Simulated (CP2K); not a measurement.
**BPH6 (SMILES [BH3-][PH3+]) at MP2/def2-SVPD**

Aim: the energy change on altering one bond length of BPH6 at MP2/def2-SVPD, from 2 runs. 

The results are computed with CP2K 2026.2.

**1. Starting point**

The species is BPH6 (8 atoms), meant as a singlet with charge 0. SMILES: `[BH3-][PH3+]`. The coordinates come from a PBE0-D4/def2-TZVP relaxation.

Bond lengths: B1–P2 1.910 Å, B1–H3 1.209 Å, B1–H4 1.209 Å, B1–H5 1.209 Å, P2–H6 1.408 Å, P2–H7 1.409 Å, P2–H8 1.408 Å. Some angles: B1–P2–H6 118.0°, B1–P2–H7 118.1°, B1–P2–H8 118.0°, P2–B1–H3 103.8°, P2–B1–H4 103.8°, P2–B1–H5 103.8°, H6–P2–H7 99.7°, H6–P2–H8 99.7°, H7–P2–H8 99.7°, H3–B1–H4 114.5°.

**2. The energy at MP2/def2-SVPD**

Contents of run.inp:

```
&GLOBAL
    PROJECT_NAME run
    RUN_TYPE ENERGY
    PRINT_LEVEL MEDIUM
&END

&FORCE_EVAL
    METHOD QUICKSTEP
    &DFT
        BASIS_SET_FILE_NAME ./def2_svpd.basis
        POTENTIAL_FILE_NAME POTENTIAL
        ! Quickstep
        &QS
            METHOD GAPW
            EPS_DEFAULT 1.0E-10
        &END
        &MGRID
            CUTOFF 280
            REL_CUTOFF 50
            NGRIDS 4
        &END
        ! no periodic images
        &POISSON
            PERIODIC NONE
            POISSON_SOLVER WAVELET
        &END
        ! self-consistent field
        &SCF
            SCF_GUESS ATOMIC
            EPS_SCF 1.0E-06
            MAX_SCF 30
            &OT
                MINIMIZER CG
                PRECONDITIONER FULL_ALL
            &END
            &OUTER_SCF
                EPS_SCF 1.0E-06
                MAX_SCF 5
            &END
        &END
        &XC
            &XC_FUNCTIONAL NONE
            &END
            ! exact exchange
            &HF
                FRACTION 1
                &SCREENING
                    EPS_SCHWARZ 1.0E-10
                &END
                &MEMORY
                    MAX_MEMORY 1050
                &END
            &END
            ! correlation from orbitals
            &WF_CORRELATION
                &MP2
                    METHOD DIRECT_CANONICAL
                &END
                MEMORY 900
            &END
        &END
        ! extra output
        &PRINT
            &MOMENTS
                PERIODIC F
                REFERENCE COM
                MAX_MOMENT 1
            &END
            &MO_CUBES
                NLUMO 1
                NHOMO -1
                WRITE_CUBE F
            &END
            &LOWDIN ON
            &END
            &HIRSHFELD OFF
            &END
        &END
    &END
    &SUBSYS
        ! box in angstrom
        &CELL
            ABC 15.1 15.1 15.1
            PERIODIC NONE
        &END
        &COORD
            UNIT bohr
            B     -1.0508767     0.4293458    -1.7272097
            P      0.8199522    -0.3431743     1.2617701
            H     -3.2000622     0.6483650    -0.9828466
            H     -0.6950413    -1.3798780    -3.0764741
            H     -0.1048798     2.3700945    -2.4753523
            H      0.7914173     1.4280660     3.2480613
            H      3.4451597    -0.7186628     1.0338692
            H      0.1685636    -2.5420596     2.6127353
        &END
        &TOPOLOGY
            &CENTER_COORDINATES
            &END
        &END
        &KIND B
            BASIS_SET def2-SVPD
            POTENTIAL ALL
            LEBEDEV_GRID 194
            RADIAL_GRID 100
        &END
        &KIND P
            BASIS_SET def2-SVPD
            POTENTIAL ALL
            LEBEDEV_GRID 194
            RADIAL_GRID 100
        &END
        &KIND H
            BASIS_SET def2-SVPD
            POTENTIAL ALL
            LEBEDEV_GRID 194
            RADIAL_GRID 100
        &END
    &END
&END
```

On the command line:

```sh
OMP_NUM_THREADS=1 cp2k.psmp -i run.inp -o run.out
```

Standard output:

```text
CP2K| version string:                                       CP2K version 2026.2
[...]
 GLOBAL| Method name                                                        CP2K
[...]
 GLOBAL| Run type                                                         ENERGY
[...]
 DFT| Spin restricted Kohn-Sham (RKS) calculation                            RKS
 DFT| Multiplicity                                                             1
[...]
 DFT| Charge                                                                   0
[...]
 QS| Method:                                                                GAPW
[...]
 QS| Density cutoff [a.u.]:                                                140.0
[...]
 QS| Relative density cutoff [a.u.]:                                        25.0
[...]
                             - Atoms:                                          8
[...]
                             - Spherical basis functions:                     92
[...]
 Number of electrons:                                                         26
[...]
     1 OT CG       0.15E+00    5.5     0.27362024      -356.9684794872 -3.57E+02
[...]
     5 OT CG       0.19E-01    2.1     0.00000097      -368.7564370021 -4.68E-11
  *** SCF run converged in     5 steps ***
[...]
  Overlap energy of the core charge distribution:               0.00001179407075
  Self energy of the core charge distribution:               -172.32292144370371
  Core Hamiltonian energy:                                   -197.13119684741358
  Hartree energy:                                              42.05256044730590
  Exchange-correlation energy:                                  0.00000000000000
  Hartree-Fock Exchange energy:                               -28.64514296166836
[...]
                     Mulliken Population Analysis
 #  Atom  Element  Kind  Atomic population                           Net charge
       1     B        1          5.489650                             -0.489650
       2     P        2         15.312286                             -0.312286
       3     H        3          0.936368                              0.063632
       4     H        3          0.936252                              0.063748
       5     H        3          0.936361                              0.063639
       6     H        3          0.796397                              0.203603
       7     H        3          0.796338                              0.203662
       8     H        3          0.796349                              0.203651
 # Total charge                             26.000000                 -0.000000
[...]
  Dipole moment [Debye]
    X=  0.2281295E+01 Y= -0.9421547E+00 Z=  0.3644779E+01  Total=      4.4018607
[...]
 WARNING : did not converge in ot_eigensolver
 number of iterations          299  exceeded maximum
 current gradient / target gradient   7.1586406627737397E-004  /    1.0000000000000001E-005
[...]
 HOMO - LUMO gap [eV] :   14.147753
[...]
 ENERGY| Total FORCE_EVAL ( QS ) energy [hartree]           -369.030508783591529
[...]
```

Run time: 2.3 min. Hardware: 1 thread of Arm Neoverse V1, shared host; peak memory 1.3 GiB.

**3. The distorted shape, same level**

Contents of gas.inp:

```
&FORCE_EVAL
  METHOD QUICKSTEP
  &DFT
    BASIS_SET_FILE_NAME ./def2_svpd.basis
    POTENTIAL_FILE_NAME POTENTIAL
    ! Quickstep
    &QS
      METHOD GAPW
      EPS_DEFAULT 1.0E-10
    &END
    &MGRID
      CUTOFF 280
      REL_CUTOFF 50
      NGRIDS 4
    &END
    &POISSON
      PERIODIC NONE
      POISSON_SOLVER WAVELET
    &END
    &SCF
      SCF_GUESS ATOMIC
      EPS_SCF 1.0E-07
      MAX_SCF 100
      ADDED_MOS 5
      &DIAGONALIZATION
        ALGORITHM STANDARD
      &END
      &MIXING
        METHOD DIRECT_P_MIXING
        ALPHA 0.4
      &END
    &END
    &XC
      &XC_FUNCTIONAL NONE
      &END
      ! exact exchange
      &HF
        FRACTION 1
        &SCREENING
          EPS_SCHWARZ 1.0E-10
        &END
        &MEMORY
          MAX_MEMORY 1050
        &END
      &END
      &WF_CORRELATION
        &MP2
          METHOD DIRECT_CANONICAL
        &END
        MEMORY 900
      &END
    &END
    ! extra output
    &PRINT
      &MOMENTS
        PERIODIC F
        REFERENCE COM
        MAX_MOMENT 1
      &END
      &MO ON
        ENERGIES T
        OCCUPATION_NUMBERS T
        NDIGITS 6
        &EACH
          QS_SCF 0
        &END
        ADD_LAST NUMERIC
      &END
      &LOWDIN ON
      &END
      &HIRSHFELD OFF
      &END
    &END
  &END
  ! atoms, cell and kinds
  &SUBSYS
    ! box in angstrom
    &CELL
      ABC 15.1 15.1 15.1
      PERIODIC NONE
    &END
    &COORD
      B     -0.706277    -0.080894    -0.795232
      P      0.283723    -0.489694     0.786468
      H     -1.843577     0.035006    -0.401332
      H     -0.517977    -1.038294    -1.509232
      H     -0.055500     1.254200    -1.309900
      H      0.268623     0.447606     1.837568
      H      1.672923    -0.688394     0.665868
      H     -0.060977    -1.653294     1.501368
    &END
    &TOPOLOGY
      &CENTER_COORDINATES
      &END
    &END
    &KIND B
      BASIS_SET def2-SVPD
      POTENTIAL ALL
      LEBEDEV_GRID 194
      RADIAL_GRID 100
    &END
    &KIND P
      BASIS_SET def2-SVPD
      POTENTIAL ALL
      LEBEDEV_GRID 194
      RADIAL_GRID 100
    &END
    &KIND H
      BASIS_SET def2-SVPD
      POTENTIAL ALL
      LEBEDEV_GRID 194
      RADIAL_GRID 100
    &END
  &END
&END

&GLOBAL
  PROJECT gas
  RUN_TYPE ENERGY
  PRINT_LEVEL MEDIUM
&END
```

On the command line:

```sh
OMP_NUM_THREADS=1 cp2k.psmp -i gas.inp > gas.out 2>&1
```

Standard output:

```text
CP2K| version string:                                       CP2K version 2026.2
[...]
 GLOBAL| Method name                                                        CP2K
[...]
 GLOBAL| Run type                                                         ENERGY
[...]
 DFT| Spin restricted Kohn-Sham (RKS) calculation                            RKS
 DFT| Multiplicity                                                             1
[...]
 DFT| Charge                                                                   0
[...]
 QS| Method:                                                                GAPW
[...]
 QS| Density cutoff [a.u.]:                                                140.0
[...]
 QS| Relative density cutoff [a.u.]:                                        25.0
[...]
                             - Atoms:                                          8
[...]
                             - Spherical basis functions:                     92
[...]
 Number of electrons:                                                         26
[...]
     1 P_Mix/Diag. 0.40E+00    5.5     0.41559672      -369.0329806434 -3.69E+02
[...]
    16 DIIS/Diag.  0.27E-07    2.1     0.00000004      -368.7259584172 -3.41E-13
  *** SCF run converged in    16 steps ***
[...]
  Overlap energy of the core charge distribution:               0.00000800222650
  Self energy of the core charge distribution:               -172.32292144370371
  Core Hamiltonian energy:                                   -197.31809155633934
  Hartree energy:                                              42.21067941724446
  Exchange-correlation energy:                                  0.00000000000000
  Hartree-Fock Exchange energy:                               -28.56099526028875
[...]
                     Mulliken Population Analysis
 #  Atom  Element  Kind  Atomic population                           Net charge
       1     B        1          5.384514                             -0.384514
       2     P        2         15.308706                             -0.308706
       3     H        3          0.950140                              0.049860
       4     H        3          0.950015                              0.049985
       5     H        3          1.027050                             -0.027050
       6     H        3          0.793139                              0.206861
       7     H        3          0.793060                              0.206940
       8     H        3          0.793375                              0.206625
 # Total charge                             26.000000                 -0.000000
[...]
  Dipole moment [Debye]
    X=  0.2010475E+01 Y= -0.1640900E+01 Z=  0.3997621E+01  Total=      4.7660817
[...]
 ENERGY| Total FORCE_EVAL ( QS ) energy [hartree]           -368.999547875745918
[...]
```

It took 43 s on 1 thread of Arm Neoverse V1, shared host; peak memory 1.3 GiB.

**4. Summary of results**

Level: MP2/def2-SVPD.

| quantity | value |
| --- | --- |
| first shape: total energy | -369.03051 Eh |
| first shape: dipole moment (of the density that the program reports) | 4.40 D |
| first shape: HOMO energy (Hartree–Fock orbitals) | -11.88 eV |
| first shape: LUMO energy (Hartree–Fock orbitals) | 2.26 eV |
| first shape: HOMO–LUMO gap (Hartree–Fock orbitals) | 14.15 eV |
| first shape: correlation energy | -274.1 mEh |
| distorted shape: total energy | -368.99955 Eh |
| distorted shape: dipole moment (of the density that the program reports) | 4.77 D |
| distorted shape: HOMO energy (Hartree–Fock orbitals) | -10.48 eV |
| distorted shape: LUMO energy (Hartree–Fock orbitals) | 2.20 eV |
| distorted shape: HOMO–LUMO gap (Hartree–Fock orbitals) | 12.68 eV |
| distorted shape: correlation energy | -273.6 mEh |
| energy change with the B1–H5 bond stretched from 1.209 to 1.572 Å | 0.842 eV |

In words: With the B1–H5 bond stretched from 1.209 to 1.572 Å the energy rises by 0.84 eV (81.3 kJ/mol). The first shape isn't relaxed at this level, so the change isn't measured from a minimum.
